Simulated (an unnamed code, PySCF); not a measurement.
# How the smallest direct gap on the k points sampled of rock-salt KF moves with the method

No measured value is used here.

```json
[
 {"level (code)": "LDA (unnamed code)", "value (eV)": "5.81"},
 {"level (code)": "BLYP (unnamed code)", "value (eV)": "6.22"},
 {"level (code)": "PBE (unnamed code)", "value (eV)": "6.18"},
 {"level (code)": "PBEsol (unnamed code)", "value (eV)": "6.05"},
 {"level (code)": "RPBE (unnamed code)", "value (eV)": "6.51"},
 {"level (code)": "r²SCAN (unnamed code)", "value (eV)": "6.83"},
 {"level (code)": "B3LYP (VWN-RPA form) (unnamed code)", "value (eV)": "8.39"},
 {"level (code)": "HSE06 (unnamed code)", "value (eV)": "8.18"},
 {"level (code)": "PBE0 (unnamed code)", "value (eV)": "8.95"},
 {"level (code)": "Hartree–Fock (unnamed code)", "value (eV)": "17.50"},
 {"level (code)": "G0W0@Hartree–Fock (PySCF)", "value (eV)": "12.72 ± 0.1"},
 {"level (code)": "G0W0@PBE (unnamed code)", "value (eV)": "10.15 ± 0.003"}
]
```

Computed values are for a static lattice.  A ± on a computed value is a rough bar: the spread of its extrapolation, a floor set from checks against published values, or a statistical error. G0W0@PBE: a quasiparticle level at a band edge is in doubt. Values are at the measured cell. Cutoffs and k meshes differ between the levels. The unnamed code's density-functional and Hartree–Fock values are scalar-relativistic unless marked +SOC, with PAW data made under PBE.

The unnamed code is a program for electronic structure.
